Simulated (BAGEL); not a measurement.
**OF (Oxygen monofluoride) at UHF/6-31G(d) (density fitting with cc-pvqz-jkfit, spherical functions)**

Aim: the vertical doublet–quartet gap of OF (Oxygen monofluoride) at UHF/6-31G* (density fitting with cc-pvqz-jkfit, spherical functions), from 2 runs. 

Program for the calculation: BAGEL 1.2.2.

8 further runs of the same task are left out: 8 set aside as unsound or not needed.

## (1) The system as given

The species is OF (2 atoms), meant as a doublet with charge 0. As SMILES, `[O]F`. The shape is that of a PBE0-D4/def2-TZVP optimisation.

Bond lengths: O1–F2 1.330 Å.

## (2) A single-point energy at UHF/6-31G(d) (density fitting with cc-pvqz-jkfit, spherical functions)

File job.json:

```json
{ "bagel": [

{
  "title": "molecule",
  "basis": "6-31gs.json",
  "df_basis": "cc-pvqz-jkfit",
  "angstrom": true,
  "geometry": [
    { "atom": "O", "xyz": [       0.000000,       0.000000,      -0.015950 ] },
    { "atom": "F", "xyz": [       0.000000,       0.000000,       1.314400 ] }
  ]
},

{
  "title": "uhf",
  "nopen": 1
},

{
  "title": "print",
  "file": "orbitals.molden",
  "orbitals": true
}

]}
```

The basis set 6-31G* is read from a file made from the Basis Set Exchange's data (not shown).

Started as:

```
$ BAGEL_NUM_THREADS=1 BAGEL job.json > job.out
```

Standard output:

```text
* using 1 threads per process

  ===============================================================
  ===============================================================

  *** Geometry ***

  { "atom" : "O", "xyz" : [      0.000000,      0.000000,     -0.030141 ] },
  { "atom" : "F", "xyz" : [      0.000000,      0.000000,      2.483856 ] },

  Number of auxiliary basis functions:      212

  Since a DF basis is specified, we compute 2- and 3-index integrals:
    o Being stored without compression. Storage requirement is 0.001 GB

  Number of basis functions:       28
  Number of electrons      :       17

    * METHOD: MOLECULE                             0.03

  *** Open-shell HF ***

  === Nuclear Repulsion ===
    28.6396505944

      * DIIS with orbital gradients will be used.

  === UHF iteration (6-31gs.json) ===
      0       -174.08118202          0.03715195           0.01
      1       -174.10949481          0.01550393           0.01
      2       -174.11497273          0.01269843           0.01
      3       -174.11778317          0.00356878           0.01
      4       -174.11941718          0.00150912           0.01
      5       -174.11974701          0.00031866           0.01
      6       -174.11979600          0.00011227           0.01
      7       -174.11982093          0.00003384           0.01
      8       -174.11984399          0.00002073           0.01
      9       -174.11986110          0.00001719           0.01
     10       -174.11988498          0.00001303           0.01
     11       -174.11989502          0.00000794           0.01
     12       -174.11989449          0.00000315           0.01
     13       -174.11989542          0.00000130           0.01
     14       -174.11989542          0.00000071           0.01
     15       -174.11989542          0.00000028           0.01
     16       -174.11989543          0.00000008           0.01
     17       -174.11989543          0.00000003           0.01
     18       -174.11989543          0.00000001           0.01
     19       -174.11989543          0.00000001           0.01
    * SCF iteration converged.

    * S^2 (UHF) is 0.7627

    * Permanent dipole moment:
           (   -0.000000,    -0.000000,     0.126403) a.u.

    * METHOD: UHF                                  0.13

    * METHOD: PRINT                                0.00

  ===============================================================
```

It took 0.28 s on 1 thread of Arm Neoverse V1, shared host.

## (3) The quartet at the same level

File hf.json:

```json
{ "bagel": [

{
  "title": "molecule",
  "basis": "6-31gs.json",
  "df_basis": "cc-pvqz-jkfit",
  "angstrom": true,
  "geometry": [
    { "atom": "O", "xyz": [       0.000000,       0.000000,      -0.015950 ] },
    { "atom": "F", "xyz": [       0.000000,       0.000000,       1.314400 ] }
  ]
},

{ "title": "uhf", "nopen": 3 },

{ "title": "print", "file": "orbitals.molden", "orbitals": true }

]}
```

The basis set 6-31G* is read from a file made from the Basis Set Exchange's data (not shown).

Started as:

```
$ BAGEL_NUM_THREADS=1 BAGEL hf.json > hf.out
```

Standard output:

```text
* using 1 threads per process

  ===============================================================
  ===============================================================

  *** Geometry ***

  { "atom" : "O", "xyz" : [      0.000000,      0.000000,     -0.030141 ] },
  { "atom" : "F", "xyz" : [      0.000000,      0.000000,      2.483856 ] },

  Number of auxiliary basis functions:      212

  Since a DF basis is specified, we compute 2- and 3-index integrals:
    o Being stored without compression. Storage requirement is 0.001 GB

  Number of basis functions:       28
  Number of electrons      :       17

    * METHOD: MOLECULE                             0.03

  *** Open-shell HF ***

  === Nuclear Repulsion ===
    28.6396505944

      * DIIS with orbital gradients will be used.

  === UHF iteration (6-31gs.json) ===
      0       -173.91349654          0.04266378           0.00
      1       -173.95872614          0.03000920           0.00
      2       -173.97283401          0.02288190           0.00
      3       -173.98351091          0.00339578           0.00
      4       -173.98543648          0.00144480           0.01
      5       -173.98580924          0.00062547           0.00
      6       -173.98587473          0.00009289           0.01
      7       -173.98587599          0.00001605           0.01
      8       -173.98587607          0.00000631           0.01
      9       -173.98587608          0.00000284           0.00
     10       -173.98587609          0.00000169           0.01
     11       -173.98587609          0.00000048           0.00
     12       -173.98587609          0.00000025           0.00
     13       -173.98587609          0.00000013           0.01
     14       -173.98587609          0.00000005           0.01
     15       -173.98587609          0.00000002           0.00
     16       -173.98587609          0.00000001           0.01
    * SCF iteration converged.

    * S^2 (UHF) is 3.7718

    * Permanent dipole moment:
           (   -0.000000,    -0.000000,     0.494212) a.u.

    * METHOD: UHF                                  0.11

    * METHOD: PRINT                                0.00

  ===============================================================
```

It took 0.26 s on 1 thread of Arm Neoverse V1, shared host.

## (4) Results

At UHF/6-31G* (density fitting with cc-pvqz-jkfit, spherical functions):

| quantity | value |
| --- | --- |
| doublet: total energy | -174.11990 Eh |
| doublet: dipole moment | 0.32 D |
| doublet: ⟨S²⟩ | 0.763 |
| quartet: total energy | -173.98588 Eh |
| quartet: dipole moment | 1.26 D |
| quartet: ⟨S²⟩ | 3.772 |
| vertical energy of the quartet above the doublet | 3.647 eV |

In words: At this shape the quartet lies 3.65 eV (352 kJ/mol) above the doublet.
